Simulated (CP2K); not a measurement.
# NH (SMILES [NH]), step by step, part 2 of 2

CP2K 2026.2.

## (4) The distorted shape: energy and forces at UHF/DZVP-MOLOPT-PBE0-GTH (core potential, admm exchange PBEX, admm type ADMM2) (run 4)

File molecule.xyz:

```xyz
2

N      0.000000     0.000000    -0.207290
H      0.000000     0.000000     1.036210
```

File gas.inp:

```
&GLOBAL
  PROJECT gas
  RUN_TYPE ENERGY_FORCE
  PRINT_LEVEL MEDIUM
&END GLOBAL
&FORCE_EVAL
  METHOD QS
  &DFT
    BASIS_SET_FILE_NAME BASIS_MOLOPT_UZH
    BASIS_SET_FILE_NAME BASIS_ADMM_UZH
    POTENTIAL_FILE_NAME POTENTIAL_UZH
    MULTIPLICITY 3
    SPIN_POLARIZED T
    &QS
      METHOD GPW
      EPS_DEFAULT 1.0E-10
    &END QS
    # plane-wave cutoff in Ry
    &MGRID
      CUTOFF 450
      REL_CUTOFF 50
      NGRIDS 4
    &END MGRID
    &POISSON
      PERIODIC NONE
      POISSON_SOLVER MULTIPOLE
    &END POISSON
    # self-consistent field
    &SCF
      SCF_GUESS ATOMIC
      EPS_SCF 1.0E-06
      MAX_SCF 40
      &OT
        MINIMIZER DIIS
        PRECONDITIONER FULL_ALL
      &END OT
      &OUTER_SCF
        EPS_SCF 1.0E-06
        MAX_SCF 8
      &END OUTER_SCF
    &END SCF
    &XC
      &XC_FUNCTIONAL NONE
      &END XC_FUNCTIONAL
      # exact exchange
      &HF
        FRACTION 1
        &SCREENING
          EPS_SCHWARZ 1.0E-09
        &END SCREENING
        &MEMORY
          MAX_MEMORY 1750
        &END MEMORY
      &END HF
    &END XC
    &AUXILIARY_DENSITY_MATRIX_METHOD
      ADMM_TYPE ADMM2
      EXCH_CORRECTION_FUNC PBEX
    &END AUXILIARY_DENSITY_MATRIX_METHOD
    &PRINT
      &MOMENTS
        PERIODIC F
        REFERENCE COM
        MAX_MOMENT 1
      &END MOMENTS
      &MO_CUBES
        NLUMO 1
        NHOMO -1
        WRITE_CUBE F
      &END MO_CUBES
      &HIRSHFELD OFF
      &END HIRSHFELD
    &END PRINT
  &END DFT
  &SUBSYS
    &CELL
      ABC 7 7 8.2
      PERIODIC NONE
    &END CELL
    &TOPOLOGY
      COORD_FILE_NAME molecule.xyz
      COORD_FILE_FORMAT XYZ
      &CENTER_COORDINATES
      &END CENTER_COORDINATES
    &END TOPOLOGY
    &KIND N
      BASIS_SET ORB DZVP-MOLOPT-PBE0-GTH-q5
      BASIS_SET AUX_FIT admm-dzp-q5
      POTENTIAL GTH-PBE0-q5
    &END KIND
    &KIND H
      BASIS_SET ORB DZVP-MOLOPT-PBE0-GTH-q1
      BASIS_SET AUX_FIT admm-dzp-q1
      POTENTIAL GTH-PBE0-q1
    &END KIND
  &END SUBSYS
  &PRINT
    &FORCES ON
    &END FORCES
  &END PRINT
&END FORCE_EVAL
```

Launch:

```
$ OMP_NUM_THREADS=2 cp2k.psmp gas.inp > gas.out
```

The log of the run (excerpt; [...] marks lines left out):

```text
CP2K| version string:                                       CP2K version 2026.2
[...]
 GLOBAL| Method name                                                        CP2K
[...]
 GLOBAL| Run type                                                   ENERGY_FORCE
[...]
 DFT| Spin unrestricted (spin-polarized) Kohn-Sham calculation               UKS
 DFT| Multiplicity                                                             3
[...]
 DFT| Charge                                                                   0
[...]
 QS| Method:                                                                 GPW
[...]
 QS| Density cutoff [a.u.]:                                                225.0
[...]
 QS| Relative density cutoff [a.u.]:                                        25.0
[...]
                             - Atoms:                                          2
[...]
                             - Spherical basis functions:                     18
[...]
 Number of electrons:                                                          4
[...]
     1 OT DIIS     0.15E+00    1.1     0.10421381        -9.6330203508 -9.63E+00
[...]
    29 OT DIIS     0.15E+00    1.0     0.00000086       -10.1630091372 -2.59E-10
  *** SCF run converged in    29 steps ***
[...]
  Overlap energy of the core charge distribution:               0.00000000002963
  Self energy of the core charge distribution:                -26.23478502246575
  Core Hamiltonian energy:                                      7.11088159429752
  Hartree energy:                                              11.41555775564967
  Exchange-correlation energy:                                 -0.15167316962134
  Hartree-Fock Exchange energy:                                -2.30299029507159
  Total energy:                                               -10.16300913718185
[...]
                     Mulliken Population Analysis
 #  Atom  Element  Kind  Atomic population (alpha,beta) Net charge  Spin moment
       1     N        1         3.653176     1.524977    -0.178153     2.128200
       2     H        2         0.346824     0.475023     0.178153    -0.128200
 # Total charge and spin        4.000000     2.000000    -0.000000     2.000000
[...]
  Dipole moment [Debye]
    X=  0.1251866E-06 Y= -0.4790382E-05 Z=  0.1738563E+01  Total=      1.7385630
[...]
 HOMO - LUMO gap [eV] :   15.698372
[...]
 ENERGY| Total FORCE_EVAL ( QS ) energy [hartree]            -10.163009137230997
[...]
```

Wall time 32 s (2 threads of Intel Xeon Platinum 8488C (Sapphire Rapids), shared host); peak memory 0.87 GiB.

Runs 5 to 7 aren't shown in full; the table further down has their settings and results.

## (5) The distorted shape: energy and gradient at UHF/DZVP-MOLOPT-PBE0-GTH (core potential, admm exchange PBEX, admm type ADMM2) (run 8)

molecule.xyz is that of step 4.

File qs.inp:

```
&FORCE_EVAL
   METHOD QS
   &DFT
      BASIS_SET_FILE_NAME BASIS_MOLOPT_UZH
      BASIS_SET_FILE_NAME BASIS_ADMM_UZH
      POTENTIAL_FILE_NAME POTENTIAL_UZH
      MULTIPLICITY 3
      UKS T
      &QS
         METHOD GPW
         EPS_DEFAULT 1.0E-10
      &END QS
      &MGRID
         CUTOFF 800
         REL_CUTOFF 50
         NGRIDS 4
      &END MGRID
      &POISSON
         PERIODIC NONE
         POISSON_SOLVER MULTIPOLE
      &END POISSON
      &SCF
         SCF_GUESS ATOMIC
         EPS_SCF 1.0E-06
         MAX_SCF 40
         &OT
            MINIMIZER DIIS
            PRECONDITIONER FULL_ALL
         &END OT
         &OUTER_SCF
            EPS_SCF 1.0E-06
            MAX_SCF 8
         &END OUTER_SCF
      &END SCF
      &XC
         &XC_FUNCTIONAL NONE
         &END XC_FUNCTIONAL
         &HF
            FRACTION 1
            &SCREENING
               EPS_SCHWARZ 1.0E-09
            &END SCREENING
            &MEMORY
               MAX_MEMORY 1750
            &END MEMORY
         &END HF
      &END XC
      &AUXILIARY_DENSITY_MATRIX_METHOD
         ADMM_TYPE ADMM2
         EXCH_CORRECTION_FUNC PBEX
      &END AUXILIARY_DENSITY_MATRIX_METHOD
      &PRINT
         &MOMENTS
            PERIODIC F
            REFERENCE COM
            MAX_MOMENT 1
         &END MOMENTS
         &MO_CUBES
            NLUMO 1
            NHOMO -1
            WRITE_CUBE F
         &END MO_CUBES
         &HIRSHFELD OFF
         &END HIRSHFELD
      &END PRINT
   &END DFT
   &SUBSYS
      &CELL
         ABC 7 7 8.2
         PERIODIC NONE
      &END CELL
      &TOPOLOGY
         COORD_FILE_NAME molecule.xyz
         COORD_FILE_FORMAT XYZ
         &CENTER_COORDINATES
         &END CENTER_COORDINATES
      &END TOPOLOGY
      &KIND N
         BASIS_SET ORB DZVP-MOLOPT-PBE0-GTH-q5
         BASIS_SET AUX_FIT admm-dzp-q5
         POTENTIAL GTH-PBE0-q5
      &END KIND
      &KIND H
         BASIS_SET ORB DZVP-MOLOPT-PBE0-GTH-q1
         BASIS_SET AUX_FIT admm-dzp-q1
         POTENTIAL GTH-PBE0-q1
      &END KIND
   &END SUBSYS
   &PRINT
      &FORCES ON
      &END FORCES
   &END PRINT
&END FORCE_EVAL
&GLOBAL
   PROJECT_NAME qs
   RUN_TYPE ENERGY_FORCE
   PRINT_LEVEL MEDIUM
&END GLOBAL
```

Launch:

```
$ OMP_NUM_THREADS=2 cp2k.psmp qs.inp > qs.out
```

The log of the run (excerpt; [...] marks lines left out):

```text
CP2K| version string:                                       CP2K version 2026.2
[...]
 GLOBAL| Method name                                                        CP2K
[...]
 GLOBAL| Run type                                                   ENERGY_FORCE
[...]
 DFT| Spin unrestricted (spin-polarized) Kohn-Sham calculation               UKS
 DFT| Multiplicity                                                             3
[...]
 DFT| Charge                                                                   0
[...]
 QS| Method:                                                                 GPW
[...]
 QS| Density cutoff [a.u.]:                                                400.0
[...]
 QS| Relative density cutoff [a.u.]:                                        25.0
[...]
                             - Atoms:                                          2
[...]
                             - Spherical basis functions:                     18
[...]
 Number of electrons:                                                          4
[...]
     1 OT DIIS     0.15E+00    4.5     0.10422530        -9.6329844104 -9.63E+00
[...]
    29 OT DIIS     0.15E+00    3.8     0.00000081       -10.1629730393 -2.78E-10
  *** SCF run converged in    29 steps ***
[...]
  Overlap energy of the core charge distribution:               0.00000000002963
  Self energy of the core charge distribution:                -26.23478502246575
  Core Hamiltonian energy:                                      7.11075693885526
  Hartree energy:                                              11.41566114026512
  Exchange-correlation energy:                                 -0.15162792265588
  Hartree-Fock Exchange energy:                                -2.30297817335539
  Total energy:                                               -10.16297303932701
[...]
                     Mulliken Population Analysis
 #  Atom  Element  Kind  Atomic population (alpha,beta) Net charge  Spin moment
       1     N        1         3.653205     1.525018    -0.178223     2.128187
       2     H        2         0.346795     0.474982     0.178223    -0.128187
 # Total charge and spin        4.000000     2.000000    -0.000000     2.000000
[...]
  Dipole moment [Debye]
    X= -0.2011613E-05 Y= -0.4442838E-05 Z=  0.1738522E+01  Total=      1.7385220
[...]
 HOMO - LUMO gap [eV] :   15.697296
[...]
 ENERGY| Total FORCE_EVAL ( QS ) energy [hartree]            -10.162973039376524
[...]
```

Wall time 2.1 min (2 threads of Intel Xeon Platinum 8488C (Sapphire Rapids), shared host); peak memory 1.5 GiB.

## (6) All runs side by side

```
run  cutoff         cell       partner  energy (Eh)  dipole moment (D)  HOMO energy (eV)  LUMO energy (eV)  wall time
  1     350    (7, 7, 8)          base   -10.185374               1.74            -13.64              2.48       35 s
  2     350  (7, 7, 8.2)  N1–H2 1.24 Å   -10.163020               1.74            -13.14              2.56       23 s
  3     450    (7, 7, 8)          base   -10.185356               1.74            -13.64              2.48       44 s
  4     450  (7, 7, 8.2)  N1–H2 1.24 Å   -10.163009               1.74            -13.14              2.56       32 s
  5     600    (7, 7, 8)          base   -10.185307               1.74            -13.64              2.48    1.9 min
  6     600  (7, 7, 8.2)  N1–H2 1.24 Å   -10.162981               1.74            -13.14              2.56       79 s
  7     800    (7, 7, 8)          base   -10.185299               1.74            -13.64              2.48    3.1 min
  8     800  (7, 7, 8.2)  N1–H2 1.24 Å   -10.162973               1.74            -13.14              2.56    2.1 min
```

Convergence of the total energy of triplet NH with the cutoff, against the last point:

```
cutoff  from the last (mEh)  wall time
350 Ry               -0.075       35 s
450 Ry               -0.057       44 s
600 Ry               -0.008    1.9 min
800 Ry               +0.000    3.1 min
```

Convergence of the LUMO energy (lowest over α and β) of triplet NH with the cutoff, against the last point:

```
cutoff  from the last (eV)  wall time
350 Ry             +0.0020       35 s
450 Ry             +0.0014       44 s
600 Ry             -0.0005    1.9 min
800 Ry             +0.0000    3.1 min
```

## (7) Outcome

The summary covers parts 1 to 2.

| quantity | value |
| --- | --- |
| distorted shape, run 8: total energy | -10.16297 Eh |
| distorted shape, run 8: dipole moment | 1.74 D |
| distorted shape, run 8: HOMO energy (highest over α and β) | -13.14 eV |
| distorted shape, run 8: LUMO energy (lowest over α and β) | 2.56 eV |
| distorted shape, run 8: ⟨S²⟩ | 2.021 |
| distorted shape, run 8: largest force on an atom | 4.717 eV/Å |
| energy change with the N1–H2 bond stretched from 1.036 to 1.244 Å (run 1, cutoff 350) | 0.608 eV |
| energy change with the N1–H2 bond stretched from 1.036 to 1.244 Å (run 3, cutoff 450) | 0.608 eV |
| energy change with the N1–H2 bond stretched from 1.036 to 1.244 Å (run 5, cutoff 600) | 0.608 eV |
| energy change with the N1–H2 bond stretched from 1.036 to 1.244 Å (run 7, cutoff 800) | 0.608 eV |

**Reading.** For the total energy of triplet NH to stay within 0.01 mEh of the last point, 600 Ry is the first point of the series from which all later ones do (1.9 min against 3.1 min). For the LUMO energy (lowest over α and β) of triplet NH to stay within 0.001 eV of the last point, 600 Ry is the first point of the series from which all later ones do (1.9 min against 3.1 min). All runs together took 11 min, the longest 3.1 min.
